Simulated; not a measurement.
Reaction (isomerisation): `C=C1CC1F` → `FCC1=CC1`

Program: an electronic-structure code. Geometries: PBE0-D4/def2-TZVP. ΔE: electronic, gas phase. CCSD(T)/CBS adds triple-zeta CCSD(T) − MP2 to the extrapolated MP2 energy (def2 sets, frozen cores). Each species was taken in one conformer, which may not be the lowest.

```json
{"level": "MP2/def2-SVP", "ΔE (eV)": "0.46"}
{"level": "MP2/def2-QZVPP", "ΔE (eV)": "0.45"}
```

(1) What does CCSD(T)/CBS give? (An estimate is asked.)

Largest T1 diagnostic among the species: 0.011.

## Answers

(1) The program gave: +0.51 eV. The listed levels differ from it by -0.05, -0.06 eV.

Leaving LDA and LC-ωPBE aside and taking each functional with its dispersion term where it has one, the values, not all of them listed here, spread over 0.07 eV, from PBE-QIDH to r2SCAN-D4. LDA lies +0.06 eV from PBE without D4.

CCSD(T)/CBS has its own doubt, a few kJ/mol and more with outer-core shells, so smaller differences from it don't rank the levels.

Wall times of runs on species here (10 atoms): CCSD(T)/def2-SVP single point (2 runs), 5.5 to 8 s each; PBE0-D4/def2-TZVP vibrational analysis (2 runs), 2.4 to 4.7 min each. They ran on 2 threads of Arm Neoverse V2 or Intel Xeon Platinum 8259CL. The hosts were shared with other jobs. The program was a development build.
